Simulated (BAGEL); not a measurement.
# CHF3S (trifluoromethanethiol): HF/STO-3G (density fitting with qzvpp-jkfit)

Aim: the vertical singlet–triplet gap of CHF3S (trifluoromethanethiol) at HF/STO-3G (density fitting with qzvpp-jkfit), from 2 runs. 

Program for the calculation: BAGEL 1.2.2.

2 further runs of the same task are left out: 2 set aside as unsound or not needed.

### 1 The system as given

CHF3S: 6 atoms, total charge 0, spin state singlet. SMILES: `FC(F)(F)S`. Geometry: relaxed at PBE0-D4/def2-TZVP.

Bond lengths: F1–C2 1.331 Å, C2–F3 1.333 Å, C2–F4 1.333 Å, C2–S5 1.805 Å, S5–H6 1.343 Å. Angles: F1–C2–F3 108.2°, F1–C2–F4 108.2°, F1–C2–S5 108.0°, F3–C2–F4 106.9°, F3–C2–S5 112.7°, F4–C2–S5 112.7°, C2–S5–H6 93.2°.

### 2 The energy at HF/STO-3G (density fitting with qzvpp-jkfit)

Input file hf.json:

```json
{ "bagel" : [

{
  "title" : "molecule",
  "basis" : "sto-3g",
  "df_basis" : "qzvpp-jkfit",
  "angstrom" : true,
  "geometry" : [
    { "atom" : "F", "xyz" : [       0.555700,      -0.904600,       1.298300 ] },
    { "atom" : "C", "xyz" : [       0.126100,      -0.394900,       0.146500 ] },
    { "atom" : "F", "xyz" : [      -0.982300,      -1.045000,      -0.208500 ] },
    { "atom" : "F", "xyz" : [       1.041700,      -0.649700,      -0.788400 ] },
    { "atom" : "S", "xyz" : [      -0.150000,       1.372100,       0.387100 ] },
    { "atom" : "H", "xyz" : [      -0.549200,       1.558100,      -0.881200 ] }
  ]
},

{ "title" : "hf" },

{ "title" : "print", "file" : "orbitals.molden", "orbitals" : true }

]}
```

Command:

```console
$ BAGEL_NUM_THREADS=1 BAGEL hf.json > hf.out
```

Log:

```text
* using 1 threads per process

  ===============================================================
  ===============================================================

  *** Geometry ***

  { "atom" : "F", "xyz" : [      1.050121,     -1.709446,      2.453431 ] },
  { "atom" : "C", "xyz" : [      0.238294,     -0.746253,      0.276845 ] },
  { "atom" : "F", "xyz" : [     -1.856278,     -1.974764,     -0.394008 ] },
  { "atom" : "F", "xyz" : [      1.968528,     -1.227755,     -1.489860 ] },
  { "atom" : "S", "xyz" : [     -0.283459,      2.592893,      0.731513 ] },
  { "atom" : "H", "xyz" : [     -1.037838,      2.944382,     -1.665227 ] },

  Number of auxiliary basis functions:      452

  Since a DF basis is specified, we compute 2- and 3-index integrals:
    o Being stored without compression. Storage requirement is 0.003 GB

  Number of basis functions:       30
  Number of electrons      :       50

    * METHOD: MOLECULE                             0.13

  *** RHF ***

  === Nuclear Repulsion ===
   252.7108368531

      * DIIS with orbital gradients will be used.

  === RHF iteration (sto-3g) ===
      0       -725.06105705          0.02871403           0.02
      1       -725.25714713          0.00890169           0.02
      2       -725.27510662          0.00118266           0.02
      3       -725.27604011          0.00016739           0.02
      4       -725.27605641          0.00002650           0.02
      5       -725.27605676          0.00000323           0.02
      6       -725.27605676          0.00000063           0.02
      7       -725.27605676          0.00000012           0.02
      8       -725.27605676          0.00000003           0.02
      9       -725.27605676          0.00000001           0.02
    * SCF iteration converged.

    * Permanent dipole moment:
           (    0.139364,    -0.312851,     0.273331) a.u.

    * METHOD: HF                                   0.26

    * METHOD: PRINT                                0.00

  ===============================================================
```

It took 0.54 s on 1 thread of Arm Neoverse V2, shared host; peak memory 0.084 GiB.

### 3 The triplet

Input file input.json:

```json
{ "bagel": [

{
  "title": "molecule",
  "basis": "sto-3g",
  "df_basis": "qzvpp-jkfit",
  "angstrom": true,
  "geometry": [
    { "atom": "F", "xyz": [       0.555700,      -0.904600,       1.298300 ] },
    { "atom": "C", "xyz": [       0.126100,      -0.394900,       0.146500 ] },
    { "atom": "F", "xyz": [      -0.982300,      -1.045000,      -0.208500 ] },
    { "atom": "F", "xyz": [       1.041700,      -0.649700,      -0.788400 ] },
    { "atom": "S", "xyz": [      -0.150000,       1.372100,       0.387100 ] },
    { "atom": "H", "xyz": [      -0.549200,       1.558100,      -0.881200 ] }
  ]
},

{ "title": "uhf", "nopen": 2 },

{ "title": "print", "file": "orbitals.molden", "orbitals": true }

]}
```

Command:

```console
$ BAGEL_NUM_THREADS=1 BAGEL input.json > input.out
```

Log:

```text
* using 1 threads per process

  ===============================================================
  ===============================================================

  *** Geometry ***

  { "atom" : "F", "xyz" : [      1.050121,     -1.709446,      2.453431 ] },
  { "atom" : "C", "xyz" : [      0.238294,     -0.746253,      0.276845 ] },
  { "atom" : "F", "xyz" : [     -1.856278,     -1.974764,     -0.394008 ] },
  { "atom" : "F", "xyz" : [      1.968528,     -1.227755,     -1.489860 ] },
  { "atom" : "S", "xyz" : [     -0.283459,      2.592893,      0.731513 ] },
  { "atom" : "H", "xyz" : [     -1.037838,      2.944382,     -1.665227 ] },

  Number of auxiliary basis functions:      452

  Since a DF basis is specified, we compute 2- and 3-index integrals:
    o Being stored without compression. Storage requirement is 0.003 GB

  Number of basis functions:       30
  Number of electrons      :       50

    * METHOD: MOLECULE                             0.14

  *** Open-shell HF ***

  === Nuclear Repulsion ===
   252.7108368531

      * DIIS with orbital gradients will be used.

  === UHF iteration (sto-3g) ===
      0       -724.81142581          0.04934250           0.05
      1       -724.97962409          0.01547585           0.05
      2       -724.99627340          0.00394352           0.05
      3       -724.99904975          0.00141897           0.05
      4       -725.00114326          0.00088453           0.05
      5       -725.00365439          0.00056403           0.05
      6       -725.00545154          0.00020987           0.05
      7       -725.00549606          0.00022156           0.05
      8       -725.00574744          0.00012935           0.05
      9       -725.00575858          0.00004518           0.05
     10       -725.00576371          0.00000846           0.05
     11       -725.00576403          0.00000375           0.05
     12       -725.00576408          0.00000140           0.05
     13       -725.00576408          0.00000031           0.05
     14       -725.00576408          0.00000017           0.04
     15       -725.00576408          0.00000007           0.04
     16       -725.00576408          0.00000002           0.03
     17       -725.00576408          0.00000001           0.03
    * SCF iteration converged.

    * S^2 (UHF) is 2.0126

    * Permanent dipole moment:
           (    0.257645,    -1.134399,     0.126207) a.u.

    * METHOD: UHF                                  0.86

    * METHOD: PRINT                                0.00

  ===============================================================
```

Wall time 1.2 s (1 thread of Arm Neoverse V2, shared host); peak memory 0.084 GiB.

### 4 Outcome

At HF/STO-3G (density fitting with qzvpp-jkfit):

| quantity | value |
| --- | --- |
| singlet: total energy | -725.27606 Eh |
| singlet: dipole moment | 1.11 D |
| singlet: HOMO energy | -8.37 eV |
| singlet: LUMO energy | 10.81 eV |
| singlet: HOMO–LUMO gap | 19.18 eV |
| triplet: total energy | -725.00576 Eh |
| triplet: dipole moment | 2.97 D |
| triplet: ⟨S²⟩ | 2.013 |
| vertical energy of the triplet above the singlet | 7.355 eV |

At this shape the triplet lies 7.36 eV (710 kJ/mol) above the singlet. In a minimal basis such a difference can be off by several eV, whatever the method.
